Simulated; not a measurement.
Job for the program: R-CCSD(T)/aug-cc-pVDZ on H2O (SMILES O) with ghost functions, monomers drawn apart or pushed together.

Input:
```yaml
crystal:
  periodic: [false, false, false]
  atoms:
    - {symbol: O, position_ang: [0.26205478, -0.12402169, 0.40074233]}
    - {symbol: H, position_ang: [-0.65296147, 0.03343400, 0.14498794]}
    - {symbol: H, position_ang: [0.70210854, 0.72734177, 0.30543592]}
basis:
  gaussian:
    orbitals: aug-cc-pVDZ
    ghost_atoms:
      - {symbol: Ge, position_ang: [-0.12698867, -0.05050240, 3.32145350]}
      - {symbol: H, position_ang: [-0.35691492, 0.03332190, 4.84301364]}
      - {symbol: H, position_ang: [-0.55670385, 1.28751621, 2.69822174]}
      - {symbol: H, position_ang: [-0.98008061, -1.19003886, 2.75154947]}
      - {symbol: H, position_ang: [1.36112687, -0.30075745, 3.05307413]}
magnetization: {spin_polarized: false}
correlation: {method: ccsd_t, electrons: outside_noble_gas}
scf: {lower_state_search: off}
```

The log:

```
WARN dft: RAYON_NUM_THREADS=2 ignored (pool sized by the plan → 2); use --threads N
Functional definition: HF
these checks for a lower state are left out or cut short: stability, starts, cluster_reference, orbital_swaps, neighbouring_geometries, increment
integrals: 0.15 GiB planned
916 factors; integrals over basis functions are off by at most 1.0e-3 eV
mean field: 0.16 GiB planned
mean field evaluation 1: about -2067.3209 eV, gradient 3.3e1 eV
mean field evaluation 2: about -2067.3202 eV, gradient 3.3e1 eV
mean field evaluation 4: about -2069.1827 eV, gradient 1.5e0 eV
mean field evaluation 8: about -2069.1904 eV, gradient 5.9e-4 eV
mean field -2069.19038054 eV, -76.0413439373 hartree, gradient 2.1e-6 eV, S^2 0.000000; 0 other end points of the search recorded, 0 dependent functions left out
1 core orbitals not correlated
reference -2069.19038054 eV, -76.0413439373 hartree; 4, 4 occupied and 108, 108 virtual orbitals, 916 factors
second order -5.99411220 eV of doubles, -0.00000000 eV of singles
coupled cluster: 0.51 GiB planned
cycle   1  -6.05031211 eV  change   -5.6e-2 eV  update   5.2e-2
cycle   2  -6.17075950 eV  change   -1.2e-1 eV  update   1.4e-2
cycle   3  -6.20665730 eV  change   -3.6e-2 eV  update   7.1e-3
cycle   4  -6.20466143 eV  change    2.0e-3 eV  update   1.3e-3
cycle   5  -6.20421446 eV  change    4.5e-4 eV  update   5.1e-4
cycle   6  -6.20436897 eV  change   -1.5e-4 eV  update   1.4e-4
cycle   7  -6.20434474 eV  change    2.4e-5 eV  update   5.1e-5
cycle   8  -6.20432191 eV  change    2.3e-5 eV  update   1.7e-5
cycle   9  -6.20431822 eV  change    3.7e-6 eV  update   5.2e-6
perturbative correction -0.14524151 eV, -0.0053375270 hartree
Total energy: -2075.53994027 eV, -76.2746859533 hartree
Checks for a lower state left out: stability, starts, cluster_reference, orbital_swaps, neighbouring_geometries, increment
```

The run converged.

Cost: roughly 2.5 core-seconds.
